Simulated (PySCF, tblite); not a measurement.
# C4H11N: protonation, NMR shifts, part 4 of 4

tblite 0.8.0 and PySCF 2.14.0. Atoms count from 0. Earlier steps stand in the parts before.

## (20) Single point (C₄H₁₁N): PBE/def2-SVPD in ethanol

Geometry: PBE0-D3(BJ)/def2-SVP.

The job: settings as JSON, then the geometry in Å.

```
{"job": {"kind": "sp", "xc": "PBE", "basis": "def2-SVPD", "grid": 1, "solvent": "ethanol"}, "charge": 0, "multiplicity": 1}
C      1.581330    -0.807234     0.077138
C      0.815193     0.225650    -0.748959
N     -0.538794     0.523157    -0.333974
C     -1.468800    -0.562371    -0.486031
C     -0.647456     1.192008     0.933685
H      1.082189    -1.788718     0.070445
H      1.689613    -0.493285     1.127018
H      2.593844    -0.949441    -0.330648
H      1.378634     1.175141    -0.754067
H      0.776359    -0.108769    -1.800535
H     -1.327734    -1.397141     0.237663
H     -1.391935    -0.985334    -1.500283
H     -2.499573    -0.194188    -0.356380
H     -0.414067     0.552674     1.815320
H      0.032134     2.058517     0.962188
H     -1.673786     1.569367     1.071926
```

The log of the run:

```text
final grid: 53032 points
cycle   1  E = -213.3454335182  dE = -2.430e-04  |g| = 1.740e-02  |ddm| = 2.573e-01
cycle   2  E = -213.3452940751  dE =  1.394e-04  |g| = 3.034e-02  |ddm| = 1.833e-01
cycle   3  E = -213.3455117978  dE = -2.177e-04  |g| = 3.849e-03  |ddm| = 7.710e-02
cycle   4  E = -213.3455148915  dE = -3.094e-06  |g| = 7.907e-04  |ddm| = 8.666e-03
cycle   5  E = -213.3455150227  dE = -1.312e-07  |g| = 2.157e-04  |ddm| = 1.028e-03
cycle   6  E = -213.3455150348  dE = -1.207e-08  |g| = 2.717e-05  |ddm| = 8.490e-04
cycle   7  E = -213.3455150350  dE = -1.899e-10  |g| = 5.530e-06  |ddm| = 1.026e-04
converged SCF energy = -213.3455150350
```

Run time: 3.9 s. Hardware: 1 thread of Arm Neoverse V2, shared host; peak memory 0.72 GiB.

## (21) Single point (C4H12N+): PBE/def2-SVPD in ethanol

Geometry: PBE0-D3(BJ)/def2-SVP.

The job: settings as JSON, then the geometry in Å.

```
{"job": {"kind": "sp", "xc": "PBE", "basis": "def2-SVPD", "grid": 1, "solvent": "ethanol"}, "charge": 1, "multiplicity": 1}
C      2.014380    -0.265224    -0.071051
C      0.676730    -0.130942    -0.758287
N     -0.496239    -0.258743     0.178337
C     -1.778147    -0.354214    -0.569343
C     -0.544340     0.818025     1.202611
H      2.101705    -1.213019     0.483271
H      2.238983     0.570277     0.605942
H      2.798007    -0.272078    -0.841684
H      0.561471     0.840760    -1.261471
H      0.541286    -0.916959    -1.514884
H     -2.603892    -0.484224     0.140707
H     -1.734757    -1.209020    -1.255115
H     -1.921261     0.572207    -1.139734
H     -1.406119     0.648686     1.859452
H      0.378133     0.807306     1.792994
H     -0.650363     1.783299     0.691051
H     -0.370288    -1.146052     0.681429
```

The log of the run:

```text
final grid: 55504 points
cycle   1  E = -213.8089893087  dE = -1.077e-03  |g| = 3.714e-02  |ddm| = 5.782e-01
cycle   2  E = -213.8085009353  dE =  4.884e-04  |g| = 6.123e-02  |ddm| = 1.951e-01
cycle   3  E = -213.8093663867  dE = -8.655e-04  |g| = 7.675e-03  |ddm| = 8.833e-02
cycle   4  E = -213.8093782393  dE = -1.185e-05  |g| = 2.238e-03  |ddm| = 1.350e-02
cycle   5  E = -213.8093793746  dE = -1.135e-06  |g| = 3.493e-04  |ddm| = 2.951e-03
cycle   6  E = -213.8093794059  dE = -3.129e-08  |g| = 7.084e-05  |ddm| = 6.342e-04
cycle   7  E = -213.8093794070  dE = -1.067e-09  |g| = 3.173e-05  |ddm| = 1.376e-04
converged SCF energy = -213.8093794070
```

Wall time 4.4 s (1 thread of Arm Neoverse V2, shared host); peak memory 0.73 GiB.

## (22) Protonation: PBE/def2-SVPD

This step combines the energies above: geometries from PBE0-D3(BJ)/def2-SVP, zero-point and thermal terms from PBE0-D3(BJ)/def2-SVP.

The job: settings as JSON, then the geometry in Å.

```
{"job": {"kind": "pa", "geom": {"xc": "PBE0", "basis": "def2-SVP", "d3": "d3bj", "grid": 1}, "hess": 1, "level": {"xc": "PBE", "basis": "def2-SVPD", "grid": 1, "solvents": ["ethanol"]}}, "charge": 0, "multiplicity": 1}
C      1.581330    -0.807234     0.077138
C      0.815193     0.225650    -0.748959
N     -0.538794     0.523157    -0.333974
C     -1.468800    -0.562371    -0.486031
C     -0.647456     1.192008     0.933685
H      1.082189    -1.788718     0.070445
H      1.689613    -0.493285     1.127018
H      2.593844    -0.949441    -0.330648
H      1.378634     1.175141    -0.754067
H      0.776359    -0.108769    -1.800535
H     -1.327734    -1.397141     0.237663
H     -1.391935    -0.985334    -1.500283
H     -2.499573    -0.194188    -0.356380
H     -0.414067     0.552674     1.815320
H      0.032134     2.058517     0.962188
H     -1.673786     1.569367     1.071926
```

Output (the driver's rows laid out field by field):

```text
protonation site by site, PBE/def2-SVPD // PBE0-D3(BJ)/def2-SVP

row 1
  formula                 C4H12N
  charge                  1
  multiplicity            1
  smiles                  CC[NH+](C)C
  kept                    yes
  pieces                  1
  point_group             C1
  atom                    2
  element                 N
  electronic              985.21
  enthalpy                949.64
  free_energy             917.58
  solution                ethanol 1150.25
  share_gas               1.0
  share_solution          ethanol 1.0
```

Wall time 26 s (1 thread of Arm Neoverse V2, shared host); peak memory 0.73 GiB.

Energy given off on adding a proton (kJ/mol, gas phase, 298 K for the thermal columns):

```
site      product  electronic  enthalpy  free energy
  N2  CC[NH+](C)C       985.2     949.6        917.6
```

Free energies in a continuum (kJ/mol, same sign; the bare proton is left unsolvated, so these are no solution acidities or basicities): ethanol: N2 1150.2.

## (23) Single point (C₄H₁₁N): BLYP-D3(BJ)/def2-TZVP

Geometry: PBE0-D3(BJ)/def2-SVP.

The job, as its differences from that of step 22:

```diff
@@ -1,2 +1,2 @@
-{"job": {"kind": "pa", "geom": {"xc": "PBE0", "basis": "def2-SVP", "d3": "d3bj", "grid": 1}, "hess": 1, "level": {"xc": "PBE", "basis": "def2-SVPD", "grid": 1, "solvents": ["ethanol"]}}, "charge": 0, "multiplicity": 1}
+{"job": {"kind": "sp", "xc": "BLYP", "basis": "def2-TZVP", "d3": "d3bj", "grid": 2}, "charge": 0, "multiplicity": 1}
 C      1.581330    -0.807234     0.077138
```

The log of the run:

```text
coarse grid: 12232 points
cycle   1  E = -213.6698109656  dE =  1.423e-01  |g| = 6.067e-01  |ddm| = 2.656e+00
cycle   2  E = -213.4858176058  dE =  1.840e-01  |g| = 1.024e+00  |ddm| = 2.555e+00
cycle   3  E = -213.7663289438  dE = -2.805e-01  |g| = 1.494e-01  |ddm| = 2.104e+00
cycle   4  E = -213.7702901181  dE = -3.961e-03  |g| = 6.533e-02  |ddm| = 1.844e-01
cycle   5  E = -213.7710813765  dE = -7.913e-04  |g| = 1.454e-02  |ddm| = 6.055e-02
cycle   6  E = -213.7711254591  dE = -4.408e-05  |g| = 3.599e-03  |ddm| = 1.701e-02
cycle   7  E = -213.7711285476  dE = -3.089e-06  |g| = 9.910e-04  |ddm| = 3.949e-03
final grid: 114920 points
cycle   8  E = -213.7599998647  dE = -9.285e-05  |g| = 1.033e-02  |ddm| = 8.151e-02
cycle   9  E = -213.7599564064  dE =  4.346e-05  |g| = 1.638e-02  |ddm| = 2.593e-02
cycle  10  E = -213.7600255063  dE = -6.910e-05  |g| = 1.616e-03  |ddm| = 1.822e-02
cycle  11  E = -213.7600260157  dE = -5.094e-07  |g| = 6.522e-04  |ddm| = 2.140e-03
cycle  12  E = -213.7600260941  dE = -7.839e-08  |g| = 1.025e-04  |ddm| = 5.782e-04
cycle  13  E = -213.7600260964  dE = -2.270e-09  |g| = 3.224e-05  |ddm| = 1.580e-04
converged SCF energy = -213.7600260964
```

Wall time 18 s (1 thread of Arm Neoverse V2, shared host); peak memory 0.5 GiB.

## (24) Single point (C4H12N+): BLYP-D3(BJ)/def2-TZVP

Geometry: PBE0-D3(BJ)/def2-SVP.

The job: settings as JSON, then the geometry in Å.

```
{"job": {"kind": "sp", "xc": "BLYP", "basis": "def2-TZVP", "d3": "d3bj", "grid": 2}, "charge": 1, "multiplicity": 1}
C      2.014380    -0.265224    -0.071051
C      0.676730    -0.130942    -0.758287
N     -0.496239    -0.258743     0.178337
C     -1.778147    -0.354214    -0.569343
C     -0.544340     0.818025     1.202611
H      2.101705    -1.213019     0.483271
H      2.238983     0.570277     0.605942
H      2.798007    -0.272078    -0.841684
H      0.561471     0.840760    -1.261471
H      0.541286    -0.916959    -1.514884
H     -2.603892    -0.484224     0.140707
H     -1.734757    -1.209020    -1.255115
H     -1.921261     0.572207    -1.139734
H     -1.406119     0.648686     1.859452
H      0.378133     0.807306     1.792994
H     -0.650363     1.783299     0.691051
H     -0.370288    -1.146052     0.681429
```

The log of the run:

```text
coarse grid: 12848 points
cycle   1  E = -214.0799129121  dE =  3.191e-01  |g| = 5.428e-01  |ddm| = 2.643e+00
cycle   2  E = -213.9935539305  dE =  8.636e-02  |g| = 8.252e-01  |ddm| = 9.474e-01
cycle   3  E = -214.1489363454  dE = -1.554e-01  |g| = 1.187e-01  |ddm| = 5.075e-01
cycle   4  E = -214.1510262160  dE = -2.090e-03  |g| = 5.084e-02  |ddm| = 8.361e-02
cycle   5  E = -214.1515774156  dE = -5.512e-04  |g| = 1.104e-02  |ddm| = 3.516e-02
cycle   6  E = -214.1516072887  dE = -2.987e-05  |g| = 2.276e-03  |ddm| = 8.786e-03
cycle   7  E = -214.1516084827  dE = -1.194e-06  |g| = 5.893e-04  |ddm| = 1.779e-03
final grid: 120288 points
cycle   8  E = -214.1393220554  dE = -1.236e-04  |g| = 1.145e-02  |ddm| = 8.204e-02
cycle   9  E = -214.1392876643  dE =  3.439e-05  |g| = 1.626e-02  |ddm| = 1.734e-02
cycle  10  E = -214.1393535328  dE = -6.587e-05  |g| = 9.147e-04  |ddm| = 1.057e-02
cycle  11  E = -214.1393537287  dE = -1.960e-07  |g| = 2.689e-04  |ddm| = 8.754e-04
cycle  12  E = -214.1393537429  dE = -1.420e-08  |g| = 1.188e-04  |ddm| = 2.175e-04
cycle  13  E = -214.1393537459  dE = -2.948e-09  |g| = 2.454e-05  |ddm| = 7.149e-05
converged SCF energy = -214.1393537459
```

Run time: 20 s. Hardware: 1 thread of Arm Neoverse V2, shared host; peak memory 0.5 GiB.

## (25) Protonation: BLYP-D3(BJ)/def2-TZVP

This step combines the energies above: geometries from PBE0-D3(BJ)/def2-SVP, zero-point and thermal terms from PBE0-D3(BJ)/def2-SVP.

The job: settings as JSON, then the geometry in Å.

```
{"job": {"kind": "pa", "geom": {"xc": "PBE0", "basis": "def2-SVP", "d3": "d3bj", "grid": 1}, "hess": 1, "level": {"xc": "BLYP", "basis": "def2-TZVP", "d3": "d3bj"}}, "charge": 0, "multiplicity": 1}
C      1.581330    -0.807234     0.077138
C      0.815193     0.225650    -0.748959
N     -0.538794     0.523157    -0.333974
C     -1.468800    -0.562371    -0.486031
C     -0.647456     1.192008     0.933685
H      1.082189    -1.788718     0.070445
H      1.689613    -0.493285     1.127018
H      2.593844    -0.949441    -0.330648
H      1.378634     1.175141    -0.754067
H      0.776359    -0.108769    -1.800535
H     -1.327734    -1.397141     0.237663
H     -1.391935    -0.985334    -1.500283
H     -2.499573    -0.194188    -0.356380
H     -0.414067     0.552674     1.815320
H      0.032134     2.058517     0.962188
H     -1.673786     1.569367     1.071926
```

Output (the driver's rows laid out field by field):

```text
protonation site by site, BLYP-D3(BJ)/def2-TZVP // PBE0-D3(BJ)/def2-SVP

row 1
  formula                 C4H12N
  charge                  1
  multiplicity            1
  smiles                  CC[NH+](C)C
  kept                    yes
  pieces                  1
  point_group             C1
  atom                    2
  element                 N
  electronic              995.92
  enthalpy                960.35
  free_energy             928.3
  share_gas               1.0
```

Run time: 39 s. Hardware: 1 thread of Arm Neoverse V2, shared host; peak memory 0.5 GiB.

Energy given off on adding a proton (kJ/mol, gas phase, 298 K for the thermal columns):

```
site      product  electronic  enthalpy  free energy
  N2  CC[NH+](C)C       995.9     960.4        928.3
```

## (26) What came out

This closing draws on all 4 parts.

```
                                                                    quantity                  value
                                   strongest single infrared mode (GFN2-xTB)  2853 cm⁻¹, 156 km/mol
                                                zero-point energy (GFN2-xTB)          91.6 kcal/mol
                                                                 point group                     Cs
                                        rotational constants (main isotopes)   6.74, 3.94, 3.17 GHz
                                       surface potential, least and greatest     -1.31 V and 0.59 V
                          proton affinity (−ΔH), N2 (wB97X-D3(BJ)/def2-TZVP)           973.1 kJ/mol
$^{13}$C shifts against TMS (PBE0/pcSseg-1, means over atoms taken as alike)    53.2, 41.6, 4.5 ppm
 $^{1}$H shifts against TMS (PBE0/pcSseg-1, means over atoms taken as alike)   2.69, 2.21, 0.77 ppm
                                 $^{15}$N shifts against NH3 (PBE0/pcSseg-1)               27.4 ppm
                                   proton affinity (−ΔH), N2 (PBE/def2-SVPD)           949.6 kJ/mol
                           proton affinity (−ΔH), N2 (BLYP-D3(BJ)/def2-TZVP)           960.4 kJ/mol
```

What this shows: All 42 modes are real, so the xTB geometry is a minimum. The strongest single mode, at 2853 cm⁻¹, moves mainly H10 and H13. GFN2-xTB is a fitted tight-binding method: band positions and strengths are rough. Its intensities can rank the bands wrongly. The optimisation took 3 steps and gained 0.043 eV; among the close pairs (by a distance rule), C0–H6 changed most, from 1.087 to 1.101 Å (PBE0/def2-SVP). The proton affinity (−ΔH) at N2 is 973.1 kJ/mol at wB97X-D3(BJ)/def2-TZVP; zero-point and thermal terms move it by -35.5 kJ/mol from the electronic value. The most deshielded carbon is C1 (sp3 CH2 bonded to N), at 53.2 ppm: pulled downfield by the heteroatom. The most deshielded hydrogen is H8, H9 (mean) (hydrogen on an sp3 CH2 bonded to N), at 2.69 ppm: its carbon carries N, which withdraws density. At PBE0/pcSseg-1: The largest span, 74 ppm, is at N2, where the paramagnetic term is -85 ppm.
